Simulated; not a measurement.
Input file:

```yaml
crystal:
  periodic: [false, false, false]
  atoms:
    - {symbol: N, position_ang: [0.000000, 0.000000, 0.000000]}
    - {symbol: C, position_ang: [0.000000, 0.000000, 0.948000]}
basis:
  gaussian: {orbitals: 6-31G}
magnetization: {spin_polarized: false, initial_magnetization: 1}
correlation: {method: sc_nevpt2, electrons: outside_noble_gas, active_space: {window: {electrons: 3, orbitals: 3}, states: [{multiplicity: 2, irrep: E1u, weights: [1]}]}}
```

```sh
$ dft run in.yaml --threads 1 --pin off --events-out ev --progress --plain --max-ram 2393MiB
```

Question: How does this run end?

Answer: Stopped by an error. The input was made wrong on purpose (irrep not in the group), so the run isn't a sound calculation of what was asked.
```
404 factors; integrals over basis functions are off by at most 3.8e-8 eV
mean field evaluation 1: about -2500.8159 eV, gradient 2.4e1 eV
mean field evaluation 2: about -2500.8355 eV, gradient 2.4e1 eV
mean field evaluation 4: about -2502.4391 eV, gradient 7.0e0 eV
mean field evaluation 8: about -2502.9125 eV, gradient 1.7e-1 eV
mean field -2502.91248361 eV, -91.9803372376 hartree, gradient 1.5e-6 eV, S^2 0.750000; 0 other end points of the search recorded, 0 dependent functions left out
reference -2502.91248361 eV, -91.9803372376 hartree; 7, 6 occupied and 11, 12 virtual orbitals, 404 factors
Error: the irrep E1u is not accepted for these orbitals, which take A1, B1, B2, A2, or 1 to 4
```

The calculation behind this (2 atoms in its input) lasted 0.12 s of wall time on one thread of Arm Neoverse V1. The host was shared, and the program was a development build.
